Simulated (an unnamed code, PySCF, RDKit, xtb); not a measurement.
**C4H10O2: a search for the lowest isomer**

Only the formula C4H10O2 is given. Aim: find the structure of lowest free energy at 298.15 K, then its properties.

Plan: many cheap relaxations first (GFN2-xTB), then density-functional screening, relaxation at PBE-D3(BJ)/def2-SVP, vibrations and a final energy. The numbers are computed, not measured.

4 further runs of the same task are left out: 4 set aside as unsound or not needed.

## 1. Possible bonding patterns

All bonding patterns within simple valence rules are listed by program: one Lewis structure each, at most two rings and one unusual centre or charged pair. O–O, O–halogen and N–halogen bonds and N–N–N chains are not drawn. That gives 22 candidates.

c134 C[C@H](O)[C@H](C)O; c327 OCCCCO; c425 CCOCCO; c443 CC(C)C(O)O; c453 CC(CO)CO; c467 CC[C@H](O)CO; c504 COCCCO; c520 CCOCOC; c537 CCC(C)(O)O; c548 CCO[C@H](C)O; c549 CC(C)OCO; c569 COCCOC; c655 CC(C)(O)CO; c672 CO[C@H](C)CO; c679 COC(C)OC; c707 CC[C@H](O)OC; c797 CCCC(O)O; c811 CCCOCO; c827 COC(C)(C)O; c847 COC[C@H](C)O; c880 C[C@H](O)[C@@H](C)O; c903 C[C@H](O)CCO.

Candidates are built by distance geometry, with a force field where one applies, in up to four conformers (letters a to d).

## 2. Cheap relaxation of all starts

All 72 starts are relaxed the same way. One of them, c453a (enumerated, embedded by distance geometry and MMFF94), in full:

File start.xyz:

```xyz
16
c453a
C      0.634244     0.765495    -1.611886
C     -0.070462    -0.646856    -1.804477
C     -1.463906    -0.522904    -2.317446
C     -0.002030    -1.375861    -0.462042
O     -2.306846     0.323834    -1.497358
O     -0.847749    -0.766353     0.536761
H      0.576283     1.328310    -2.568039
H      1.637831     0.667455    -1.291432
H      0.093445     1.390317    -0.889371
H      0.597716    -1.194365    -2.529065
H     -1.473291    -0.055981    -3.340761
H     -1.919264    -1.477719    -2.424557
H     -2.038588     0.050815    -0.561628
H     -0.364483    -2.409738    -0.641646
H      0.996291    -1.427862    -0.030278
H     -0.715523    -1.245228     1.353316
```

Launch:

```
$ xtb start.xyz --gfn 2 --opt
```

Standard output, cut to the lines that bear on the results:

```text
* xtb version 6.7.1
[...]
          :  # basis functions                  34          :
[...]
          :  # electrons                        38          :
[...]
          :  Hamiltonian                  GFN2-xTB          :
[...]
          :  net charge                          0          :
          :  unpaired electrons                  0          :
[...]
   *** convergence criteria satisfied after 10 iterations ***
[...]
   *** GEOMETRY OPTIMIZATION CONVERGED AFTER 8 ITERATIONS ***
[...]
   *** convergence criteria satisfied after 3 iterations ***
[...]
         ::                     SUMMARY                     ::
         :::::::::::::::::::::::::::::::::::::::::::::::::::::
         :: total energy             -21.782253990465 Eh    ::
         :: gradient norm              0.000277206629 Eh/a0 ::
         :: HOMO-LUMO gap             11.201783226599 eV    ::
         ::.................................................::
         :: SCC energy               -21.999380916816 Eh    ::
         :: -> isotropic ES            0.048563267047 Eh    ::
         :: -> anisotropic ES          0.002454412645 Eh    ::
         :: -> anisotropic XC          0.002173052485 Eh    ::
         :: -> dispersion             -0.008999397789 Eh    ::
         :: repulsion energy           0.217126926351 Eh    ::
         :: add. restraining           0.000000000000 Eh    ::
         :: total charge               0.000000000000 e     ::
         :::::::::::::::::::::::::::::::::::::::::::::::::::::
[...]
        19        2.0000           -0.3935654             -10.7095 (HOMO)
        20                          0.0180926               0.4923 (LUMO)
[...]
          | TOTAL ENERGY              -21.782253990465 Eh   |
          | GRADIENT NORM               0.000277206629 Eh/α |
          | HOMO-LUMO GAP              11.201783226599 eV   |
           -------------------------------------------------
[...]
```

## 3. Distinct minima at GFN2-xTB

72 of the 72 relaxations converged; 2 ended on a minimum already found. 70 distinct structures remain, the lowest 22 here:

```csv
label,start,SMILES after,spin,energy (kcal/mol)
c537a,drawn,CCC(C)(O)O,singlet,0.0
c537b,drawn,CCC(C)(O)O,singlet,0.3
c443a,drawn,CC(C)C(O)O,singlet,2.1
c443b,drawn,CC(C)C(O)O,singlet,2.4
c797a,drawn,CCCC(O)O,singlet,3.4
c827a,drawn,COC(C)(C)O,singlet,3.6
c797c,drawn,CCCC(O)O,singlet,3.9
c797b,drawn,CCCC(O)O,singlet,4.0
c797d,drawn,CCCC(O)O,singlet,4.2
c548b,drawn,CCO[C@H](C)O,singlet,4.5
c548a,drawn,CCO[C@H](C)O,singlet,4.6
c707a,drawn,CC[C@H](O)OC,singlet,5.9
c827b,drawn,COC(C)(C)O,singlet,6.1
c549a,drawn,CC(C)OCO,singlet,6.4
c707b,drawn,CC[C@H](O)OC,singlet,6.5
c655b,drawn,CC(C)(O)CO,singlet,7.6
c880b,drawn,C[C@H](O)[C@@H](C)O,singlet,7.7
c134a,drawn,C[C@H](O)[C@H](C)O,singlet,8.0
c548c,drawn,CCO[C@H](C)O,singlet,8.5
c655c,drawn,CC(C)(O)CO,singlet,8.5
c811c,drawn,CCCOCO,singlet,8.7
c655a,drawn,CC(C)(O)CO,singlet,8.7
```

## 4. Second filter: single points

A choice of the minima (the low ones first, few conformers of a pattern, up to a cap) and the lowest that fell apart get a single point at r2SCAN-D4/def2-SVP on the tight-binding geometry, and one at HF/STO-3G for comparison. The lowest singlets are also tried as triplets at the same geometry (label ending in t). Within 40 kcal/mol but not screened, among others: c797b, c797d, c548c, c655c, c811c, c655a, c811a, c549c, c134b, c880a and 44 more. The first, c537a:

File input.yaml:

```yaml
crystal:
  periodic: [false, false, false]
  atoms:
    - {symbol: C, position_ang: [0.732261, -1.163346, -3.241610]}
    - {symbol: C, position_ang: [1.071337, -0.993339, -1.766999]}
    - {symbol: C, position_ang: [-0.166209, -0.801726, -0.875012]}
    - {symbol: C, position_ang: [-0.946760, 0.468771, -1.208499]}
    - {symbol: O, position_ang: [-1.068709, -1.873654, -1.004863]}
    - {symbol: O, position_ang: [0.329300, -0.758792, 0.444940]}
    - {symbol: H, position_ang: [0.386563, -0.227840, -3.672842]}
    - {symbol: H, position_ang: [1.613184, -1.486755, -3.790537]}
    - {symbol: H, position_ang: [-0.049211, -1.909633, -3.365568]}
    - {symbol: H, position_ang: [1.596243, -1.879244, -1.399770]}
    - {symbol: H, position_ang: [1.729208, -0.137716, -1.616852]}
    - {symbol: H, position_ang: [-1.778402, 0.573295, -0.514528]}
    - {symbol: H, position_ang: [-1.348136, 0.401087, -2.213748]}
    - {symbol: H, position_ang: [-0.295638, 1.333734, -1.125291]}
    - {symbol: H, position_ang: [-0.598343, -2.694894, -0.818276]}
    - {symbol: H, position_ang: [-0.408709, -0.603609, 1.046771]}
basis:
  gaussian: {orbitals: def2-SVP}
hamiltonian: {xc: r2scan, dispersion: d4}
scf: {lower_state_search: "off"}
```

Launch:

```
$ dft run input.yaml --threads 2 --pin off --max-ram 4350MiB --events-out events.jsonl --progress --plain --runs-dir runs
```

Standard output, cut to the lines that bear on the results:

```text
Warning: RAYON_NUM_THREADS=2 ignored (pool sized by the plan → 2); use --threads N
Functional definition: r2SCAN
  name "r2SCAN"
[...]
1498 factors; their error is unknown
[...]
mean field -8394.58237819 eV, -308.4952123462 hartree, gradient 4.9e-6 eV, S^2 0.000000; 0 other end points of the search recorded, 0 dependent functions left out
reference -8394.58238865 eV, -308.4952127305 hartree; 25, 25 occupied and 109, 109 virtual orbitals, 1498 factors
Total energy: -8394.66457886 eV, -308.4982331652 hartree
Checks for a lower state left out: stability, starts, cluster_reference, orbital_swaps, neighbouring_geometries, increment
```

Wall time 2.9 s (2 threads of Arm Neoverse V2, shared host).

Relative energies in kcal/mol, each column from its lowest structure that stays in one piece:

| label | SMILES | spin | GFN2-xTB | HF/STO-3G | r2SCAN-D4/def2-SVP |
| --- | --- | --- | --- | --- | --- |
| c537b | CCC(C)(O)O | singlet | 0.3 | 1.3 | 0.0 |
| c537a | CCC(C)(O)O | singlet | 0.0 | 1.3 | 0.2 |
| c443b | CC(C)C(O)O | singlet | 2.4 | 4.8 | 3.5 |
| c443a | CC(C)C(O)O | singlet | 2.1 | 3.9 | 3.6 |
| c797a | CCCC(O)O | singlet | 3.4 | 4.1 | 5.3 |
| c797c | CCCC(O)O | singlet | 3.9 | 4.9 | 5.5 |
| c655b | CC(C)(O)CO | singlet | 7.6 | 9.2 | 8.9 |
| c134a | C[C@H](O)[C@H](C)O | singlet | 8.0 | 9.5 | 9.4 |
| c827a | COC(C)(C)O | singlet | 3.6 | 0.3 | 9.9 |
| c548a | CCO[C@H](C)O | singlet | 4.6 | 0.0 | 10.2 |
| c548b | CCO[C@H](C)O | singlet | 4.5 | 1.0 | 11.0 |
| c880b | C[C@H](O)[C@@H](C)O | singlet | 7.7 | 10.3 | 11.6 |
| c707a | CC[C@H](O)OC | singlet | 5.9 | 2.0 | 13.0 |
| c707b | CC[C@H](O)OC | singlet | 6.5 | 2.7 | 13.3 |
| c549a | CC(C)OCO | singlet | 6.4 | 3.4 | 13.3 |
| c827b | COC(C)(C)O | singlet | 6.1 | 3.6 | 13.6 |
| c537bt | CCC(C)(O)O | triplet | – | – | 169.9 |
| c443bt | CC(C)C(O)O | triplet | – | – | 176.7 |

## 5. Relaxing the best candidates

6 candidates are relaxed at PBE-D3(BJ)/def2-SVP (chosen among the lowest in one piece). The first, c537b:

File input.yaml:

```yaml
crystal:
  periodic: [false, false, false]
  atoms:
    - symbol: C
      position_ang: [-2.822248, -2.117460, 0.839082]
    - symbol: C
      position_ang: [-2.052111, -0.826554, 0.579458]
    - symbol: C
      position_ang: [-1.415707, -0.780567, -0.820521]
    - symbol: C
      position_ang: [-0.648179, 0.527408, -1.027491]
    - symbol: O
      position_ang: [-0.488665, -1.819802, -1.014893]
    - symbol: O
      position_ang: [-2.466781, -0.899947, -1.751604]
    - symbol: H
      position_ang: [-3.356953, -2.045056, 1.782841]
    - symbol: H
      position_ang: [-2.151354, -2.973083, 0.899730]
    - symbol: H
      position_ang: [-3.542841, -2.284339, 0.042546]
    - symbol: H
      position_ang: [-2.732084, 0.021918, 0.655226]
    - symbol: H
      position_ang: [-1.258437, -0.707142, 1.318103]
    - symbol: H
      position_ang: [-0.163614, 0.512402, -2.001239]
    - symbol: H
      position_ang: [0.115879, 0.629990, -0.263723]
    - symbol: H
      position_ang: [-1.333961, 1.367945, -0.975892]
    - symbol: H
      position_ang: [-0.938377, -2.659954, -0.865840]
    - symbol: H
      position_ang: [-2.096778, -0.837193, -2.639653]
basis:
  gaussian:
    orbitals: def2-SVP
total_charge: 0
hamiltonian:
  xc: pbe
  dispersion: d3bj
scf:
  lower_state_search: off
relax:
  f_tol: 0.003
```

Launch:

```
$ dft run input.yaml --threads 2 --pin off --max-ram 4350MiB --events-out events.jsonl --progress --plain --runs-dir runs
```

Standard output, cut to the lines that bear on the results:

```text
Warning: RAYON_NUM_THREADS=2 ignored (pool sized by the plan → 2); use --threads N
[...]
Functional definition: PBE
  name "PBE"
[...]
1498 factors; their error is unknown
[...]
mean field -8388.92664389 eV, -308.2873679443 hartree, gradient 2.9e-6 eV, S^2 0.000000; 0 other end points of the search recorded, 0 dependent functions left out
[...]
reference -8388.92667844 eV, -308.2873692139 hartree; 25, 25 occupied and 109, 109 virtual orbitals, 1498 factors
[...]
Atom 12 at     0.172631     0.638529    -0.282863 Å, force     0.000663    -0.000445     0.000690 eV/Å
Atom 13 at    -1.314182     1.401408    -0.964397 Å, force    -0.000498     0.000269    -0.000046 eV/Å
Atom 14 at    -0.966907    -2.645167    -0.848322 Å, force     0.000875    -0.000909     0.000355 eV/Å
Atom 15 at    -2.050448    -0.888462    -2.637508 Å, force    -0.000903    -0.000190    -0.000188 eV/Å
Dipole moment:    -0.019555    -0.016644    -0.005449 e Å
Checks for a lower state left out: stability, starts, cluster_reference, orbital_swaps, neighbouring_geometries, increment
```

Wall time 14 s (2 threads of Arm Neoverse V2, shared host).

Energy change by step (eV): 0.0000, -0.0772, -0.0879, -0.0890, -0.0894, -0.0894, -0.0894.

After the run. Bond lengths: C1–C2 1.528 Å, C2–C3 1.541 Å, C3–C4 1.528 Å, C3–O5 1.420 Å, C3–O6 1.423 Å, C1–H7 1.108 Å, C1–H8 1.112 Å, C1–H9 1.107 Å, C2–H10 1.110 Å, C2–H11 1.109 Å, C4–H12 1.109 Å, C4–H13 1.107 Å, C4–H14 1.106 Å, O5–H15 0.977 Å, O6–H16 0.977 Å. Some angles: C1–C2–C3 113.7°, C2–C3–C4 112.2°, C2–C3–O5 111.7°, C2–C3–O6 105.8°, C4–C3–O5 105.8°, C4–C3–O6 111.0°, O5–C3–O6 110.3°, C1–C2–H10 109.8°, C1–C2–H11 110.6°, C3–C2–H10 107.8°.

## 6. Ranking at PBE-D3(BJ)/def2-SVP

```csv
label,spin,r2SCAN-D4/def2-SVP (kcal/mol),"PBE-D3(BJ)/def2-SVP, relaxed (kcal/mol)",time
c537b,singlet,0.0,0.0,14 s
c537a,singlet,0.2,0.1,14 s
c443a,singlet,3.6,2.9,12 s
c443b,singlet,3.5,3.0,15 s
c797a,singlet,5.3,4.2,15 s
c797c,singlet,5.5,4.6,15 s
```

c537b: Bond lengths: C1–C2 1.528 Å, C2–C3 1.541 Å, C3–C4 1.528 Å, C3–O5 1.420 Å, C3–O6 1.423 Å, C1–H7 1.108 Å, C1–H8 1.112 Å, C1–H9 1.107 Å, C2–H10 1.110 Å, C2–H11 1.109 Å, C4–H12 1.109 Å, C4–H13 1.107 Å, C4–H14 1.106 Å, O5–H15 0.977 Å, O6–H16 0.977 Å. Some angles: C1–C2–C3 113.7°, C2–C3–C4 112.2°, C2–C3–O5 111.7°, C2–C3–O6 105.8°, C4–C3–O5 105.8°, C4–C3–O6 111.0°, O5–C3–O6 110.3°, C1–C2–H10 109.8°, C1–C2–H11 110.6°, C3–C2–H10 107.8°.

c537a: Bond lengths: C1–C2 1.526 Å, C2–C3 1.540 Å, C3–C4 1.529 Å, C3–O5 1.422 Å, C3–O6 1.420 Å, C1–H7 1.109 Å, C1–H8 1.108 Å, C1–H9 1.108 Å, C2–H10 1.113 Å, C2–H11 1.110 Å, C4–H12 1.109 Å, C4–H13 1.107 Å, C4–H14 1.106 Å, O5–H15 0.977 Å, O6–H16 0.977 Å. Some angles: C1–C2–C3 114.6°, C2–C3–C4 113.7°, C2–C3–O5 111.3°, C2–C3–O6 104.8°, C4–C3–O5 105.7°, C4–C3–O6 111.0°, O5–C3–O6 110.4°, C1–C2–H10 110.6°, C1–C2–H11 111.3°, C3–C2–H10 106.1°.

c443a: Bond lengths: C1–C2 1.532 Å, C2–C3 1.531 Å, C2–C4 1.537 Å, C4–O5 1.413 Å, C4–O6 1.411 Å, C1–H7 1.106 Å, C1–H8 1.111 Å, C1–H9 1.109 Å, C2–H10 1.117 Å, C3–H11 1.108 Å, C3–H12 1.107 Å, C3–H13 1.111 Å, C4–H14 1.119 Å, O5–H15 0.979 Å, O6–H16 0.975 Å. Some angles: C1–C2–C3 112.0°, C1–C2–C4 111.5°, C3–C2–C4 110.9°, C2–C4–O5 113.1°, C2–C4–O6 107.5°, O5–C4–O6 111.4°, C1–C2–H10 108.1°, C3–C2–H10 108.9°, C4–C2–H10 105.2°, C2–C1–H7 111.1°.

c443b: Bond lengths: C1–C2 1.534 Å, C2–C3 1.530 Å, C2–C4 1.541 Å, C4–O5 1.412 Å, C4–O6 1.412 Å, C1–H7 1.107 Å, C1–H8 1.113 Å, C1–H9 1.108 Å, C2–H10 1.112 Å, C3–H11 1.109 Å, C3–H12 1.108 Å, C3–H13 1.109 Å, C4–H14 1.117 Å, O5–H15 0.978 Å, O6–H16 0.976 Å. Some angles: C1–C2–C3 112.1°, C1–C2–C4 111.3°, C3–C2–C4 110.4°, C2–C4–O5 113.3°, C2–C4–O6 107.4°, O5–C4–O6 111.7°, C1–C2–H10 108.0°, C3–C2–H10 109.2°, C4–C2–H10 105.5°, C2–C1–H7 111.0°.

## 7. Vibrations and thermal terms

The lowest few in one piece go on as finalists (c797a, c797c drop out). Harmonic vibrations at PBE-D3(BJ)/def2-SVP test each finalist and give the zero-point energy and the thermal terms. The first, c537b:

File input.yaml:

```yaml
crystal:
  periodic: [false, false, false]
  atoms:
    - {symbol: C, position_ang: [-2.830757, -2.124325, 0.838981]}
    - {symbol: C, position_ang: [-2.075493, -0.822886, 0.572634]}
    - {symbol: C, position_ang: [-1.413656, -0.765622, -0.817450]}
    - {symbol: C, position_ang: [-0.634627, 0.531324, -1.032989]}
    - {symbol: O, position_ang: [-0.473969, -1.814849, -0.995760]}
    - {symbol: O, position_ang: [-2.474478, -0.886493, -1.757876]}
    - {symbol: H, position_ang: [-3.315516, -2.111534, 1.834929]}
    - {symbol: H, position_ang: [-2.149576, -3.002686, 0.828768]}
    - {symbol: H, position_ang: [-3.612689, -2.286679, 0.071832]}
    - {symbol: H, position_ang: [-2.770132, 0.038767, 0.653399]}
    - {symbol: H, position_ang: [-1.278825, -0.671672, 1.329702]}
    - {symbol: H, position_ang: [-0.163587, 0.518914, -2.036950]}
    - {symbol: H, position_ang: [0.172631, 0.638529, -0.282863]}
    - {symbol: H, position_ang: [-1.314182, 1.401408, -0.964397]}
    - {symbol: H, position_ang: [-0.966907, -2.645167, -0.848322]}
    - {symbol: H, position_ang: [-2.050448, -0.888462, -2.637508]}
basis:
  gaussian:
    orbitals: def2-SVP
hamiltonian:
  xc: pbe
  dispersion: d3bj
scf:
  lower_state_search: "off"
phonons: {}
```

Launch:

```
$ dft run input.yaml --threads 2 --pin off --max-ram 4350MiB --events-out events.jsonl --progress --plain --runs-dir runs
```

Standard output, cut to the lines that bear on the results:

```text
Warning: RAYON_NUM_THREADS=2 ignored (pool sized by the plan → 2); use --threads N
[... 2 set-up lines as earlier in the session ...]
[...]
1498 factors; their error is unknown
[...]
mean field -8389.01832193 eV, -308.2907370500 hartree, gradient 2.9e-6 eV, S^2 0.000000; 0 other end points of the search recorded, 0 dependent functions left out
[...]
reference -8389.01835678 eV, -308.2907383308 hartree; 25, 25 occupied and 109, 109 virtual orbitals, 1498 factors
[...]
Atom 13 at    -1.314182     1.401408    -0.964397 Å, force    -0.000511     0.000273    -0.000039 eV/Å
Atom 14 at    -0.966907    -2.645167    -0.848322 Å, force     0.000878    -0.000950     0.000338 eV/Å
Atom 15 at    -2.050448    -0.888462    -2.637508 Å, force    -0.000908    -0.000190    -0.000247 eV/Å
Dipole moment:    -0.019555    -0.016644    -0.005449 e Å
[...]
Checks for a lower state left out: stability, starts, cluster_reference, orbital_swaps, neighbouring_geometries, increment
```

Wall time 2.7 min (2 threads of Arm Neoverse V2, shared host).

## 8. Thermal terms of the finalists

At 298.15 K and 1 atm, ideal gas, rigid rotor and harmonic oscillator:

```
label      SMILES     spin  point group  lowest mode (cm⁻¹)  zero-point (kcal/mol)  G − E (kcal/mol)
c537b  CCC(C)(O)O  singlet           C1                 104                   85.8              66.1
c537a  CCC(C)(O)O  singlet           C1                 110                   85.9              66.2
c443a  CC(C)C(O)O  singlet           C1                  90                   86.3              66.5
c443b  CC(C)C(O)O  singlet           C1                  97                   86.3              66.6
```

Chiral structures get −RT ln 2 for their mirror image.

## 9. Last filter: a higher level

Each finalist gets a single point at CCSD(T)/def2-SVP + MP2/def2-TZVPP - MP2/def2-SVP.

c537b, CCSD(T)/def2-SVP:

Changes to input.yaml since step 7:

```diff
@@ -20,9 +20,3 @@
 basis:
-  gaussian:
-    orbitals: def2-SVP
-hamiltonian:
-  xc: pbe
-  dispersion: d3bj
-scf:
-  lower_state_search: "off"
-phonons: {}
+  gaussian: {orbitals: def2-SVP}
+correlation: {method: ccsd_t, frozen_orbitals: {C: 1, H: 0, O: 1}}
```

Launch:

```
$ dft run input.yaml --threads 2 --pin off --max-ram 4350MiB --events-out events.jsonl --progress --plain --runs-dir runs
```

Standard output, cut to the lines that bear on the results:

```text
Warning: RAYON_NUM_THREADS=2 ignored (pool sized by the plan → 2); use --threads N
Functional definition: HF
  name "HF"
[...]
1365 factors; integrals over basis functions are off by at most 1.4e-3 eV
[...]
mean field -8348.31318562 eV, -306.7948508817 hartree, gradient 1.7e-6 eV, S^2 0.000000; 0 other end points of the search recorded, 0 dependent functions left out
6 core orbitals not correlated: weight in the atoms' cores, before any rotation towards them, 1.000 or more for the frozen orbitals, at most 0.000 for the correlated occupied ones
reference -8348.31318562 eV, -306.7948508817 hartree; 19, 19 occupied and 109, 109 virtual orbitals, 1365 factors
second order -25.94403465 eV of doubles, -0.00000000 eV of singles
cycle   1  -26.85848778 eV  change   -9.1e-1 eV  update   1.0e-1
[...]
cycle   8  -27.62400198 eV  change    4.5e-5 eV  update   4.6e-5
perturbative correction -0.76193889 eV, -0.0280007376 hartree
Total energy: -8376.69912649 eV, -307.8380149680 hartree
```

Run time: 48 s. Hardware: 2 threads of Arm Neoverse V2, shared host; peak memory 1.1 GiB.

## 10. c537b at MP2/def2-TZVPP

Changes to input.yaml since step 9:

```diff
@@ -20,3 +20,7 @@
 basis:
-  gaussian: {orbitals: def2-SVP}
-correlation: {method: ccsd_t, frozen_orbitals: {C: 1, H: 0, O: 1}}
+  gaussian:
+    orbitals: def2-TZVPP
+total_charge: 0
+correlation:
+  method: mp2
+  frozen_orbitals: {C: 1, H: 0, O: 1}
```

Launch:

```
$ dft run input.yaml --threads 2 --pin off --max-ram 4350MiB --events-out events.jsonl --progress --plain --runs-dir runs
```

Standard output, cut to the lines that bear on the results:

```text
Warning: RAYON_NUM_THREADS=2 ignored (pool sized by the plan → 2); use --threads N
[... 2 set-up lines as earlier in the session ...]
[...]
1942 factors; integrals over basis functions are off by at most 1.1e-3 eV
[...]
mean field -8357.98054494 eV, -307.1501197837 hartree, gradient 1.9e-6 eV, S^2 0.000000; 0 other end points of the search recorded, 0 dependent functions left out
6 core orbitals not correlated: weight in the atoms' cores, before any rotation towards them, 1.000 or more for the frozen orbitals, at most 0.000 for the correlated occupied ones
reference -8357.98054494 eV, -307.1501197837 hartree; 19, 19 occupied and 301, 301 virtual orbitals, 1942 factors
second order -32.31895591 eV of doubles, -0.00000000 eV of singles
Total energy: -8390.29950085 eV, -308.3378195069 hartree
```

Run time: 14 s. Hardware: 2 threads of Arm Neoverse V2, shared host; peak memory 1.1 GiB.

(Continued in part 2 of 2.)
